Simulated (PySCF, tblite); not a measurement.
Isomers of C5H6N (doublet state), one GFN2-xTB conformer each. Single-point energies are computed at B3LYP/pcH-1 (PySCF, gas phase, no added dispersion term), electronic only. GFN2-xTB treats the open shell by occupation alone, and not every SCF solution was tested for stability.

Question: Rank them by B3LYP/pcH-1 energy, lowest first (kcal/mol).
A. `[H]/[C:1]=[N:2]/[CH:3]=[C:4]1[CH2:5][CH2:6]1` (doublet state) with C1–N2–C3–C4 88°
B. `[CH2:1]=[C:2]/[CH:3]=[CH:4]/[N:5]=[CH2:6]` (doublet state) with C3–C4–N5–C6 29°

Answer: B (0.0), A (23.9).

As drawn, the higher has a three-membered ring, which the lower lacks. GFN2-xTB itself gives, in the same order: 0.0, 11.8. Both levels put the same isomer lowest.

Question: What happens when harmonic zero-point energies from GFN2-xTB frequencies are added?

Answer: 
```json
{"SMILES": "C=[C]/C=C/N=C", "ZPE (kcal/mol)": "56.0", "electronic (kcal/mol)": "0.0", "with ZPE (kcal/mol)": "0.0"}
{"SMILES": "[H]/[C]=N/C=C1CC1", "ZPE (kcal/mol)": "57.3", "electronic (kcal/mol)": "23.9", "with ZPE (kcal/mol)": "25.2"}
```

The zero-point energies span 1.3 kcal/mol. The order is unchanged.

Wall times with 12 atoms in the input: PySCF (2 runs), 31 to 36 s each. They ran on one thread of Arm Neoverse V1 or Arm Neoverse V2. The times give a sense of scale. The hosts were shared with other jobs, which can slow a run.
